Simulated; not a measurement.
Consider the formal hydrolysis of a C–N bond: `C=N/C(O)=C/F` + H₂O → `OC(O)=CF` + `C=N`.

Calculated with an electronic-structure code (gas phase, PBE0-D4/def2-TZVP geometries, no zero-point term in ΔE). CBS: MP2 limit from def2 TZ/QZ plus the TZ coupled-cluster correction, frozen cores. This one scheme is used for every species. Functionals use def2-TZVPP. B3LYP here is the variant with VWN-RPA as its local correlation; programs differ in this. One conformer a species, not always the lowest.

`C=N/C(O)=C/F`:

```xyz
10

C    -1.519    0.644    0.369
N    -0.286    0.920    0.432
C     0.656    0.075   -0.141
O     1.682    0.705   -0.747
C     0.613   -1.254   -0.025
F     1.592   -2.026   -0.505
H    -1.909   -0.224   -0.173
H    -2.228    1.297    0.873
H     1.557    1.648   -0.595
H    -0.159   -1.784    0.512
```

H₂O:

Cartesian coordinates in Å:
```
O -0.227 -0.146 0.280
H 0.078 -0.590 -0.514
H 0.149 0.735 0.234
```

`OC(O)=CF`:

Cartesian coordinates in Å:
```
O 0.004 1.191 -0.716
C -0.152 -0.063 -0.249
O -0.954 -0.814 -1.015
C 0.441 -0.535 0.843
F 1.300 0.287 1.500
H 0.558 1.679 -0.095
H -1.521 -0.222 -1.522
H 0.325 -1.523 1.255
```

`C=N`:

Z-matrix (Å, degrees):
```
C
N 1 1.261
H 1 1.096 2 124.9
H 1 1.092 2 118.8 3 -180.0
H 2 1.021 1 111.0 3 -0.0
```

| level | ΔE (eV) |
| --- | --- |
| PBE-D4 | 0.28 |
| PBE0-D4 | 0.24 |
| B3LYP-D4 | 0.23 |
| ωB97M-V | 0.16 |
| HF/def2-TZVPP | 0.02 |
| SCS-MP2/def2-TZVPP | 0.23 |
| CCSD(T)/def2-TZVPP | 0.22 |
| HF/CBS(def2) | 0.04 |

Problem. What does CCSD(T)/CBS give? (Best estimate.)

Solution. Computed: +0.27 eV. The listed levels differ from it by 0.01, -0.03, -0.04, -0.11, -0.25, -0.04, -0.05, -0.23 eV.

Largest T1 diagnostic among the species: 0.014.

From PBE to PBE0 (25 % exact exchange), in def2-TZVPP and without D4, ΔE moves by −0.04 eV. In def2-TZVPP, CCSD(T) changes the Hartree–Fock value by +0.20 eV (the triples alone add +0.04 eV) and MP2 changes it by +0.27 eV. The D4 term adds +0.06 eV with B3LYP and +0.03 eV with PBE0; it sums over pairs of atoms, weighted by their polarisabilities, and B3LYP, whose exchange is more repulsive, gets the larger term.

CCSD(T)/CBS has its own doubt, a few kJ/mol and more with outer-core shells, so smaller differences from it don't rank the levels.

Wall times of runs on species here (3 to 10 atoms): PBE0-D4/def2-TZVPP single point (4 runs), 0.2 to 2.5 s each on 2 to 4 threads; PBE-D4/def2-TZVPP single point (4 runs), 0.25 to 2.3 s each on 2 to 4 threads; B97M-V/def2-TZVPP single point (3 runs), 0.55 to 4 s each on 2 threads; wB97M-V/def2-TZVPP single point (4 runs), 0.55 to 9.5 s each on 2 to 4 threads; PBE0-D4/def2-TZVP relaxation (4 runs), 0.8 to 32 s each on 2 to 4 threads; CCSD(T)/def2-TZVPP single point (4 runs), 0.3 s to 3.3 min each on 2 to 4 threads. They ran on Arm Neoverse V1 or Intel Xeon Platinum 8581C (where recorded). Some hosts were shared, and the program was a development build.
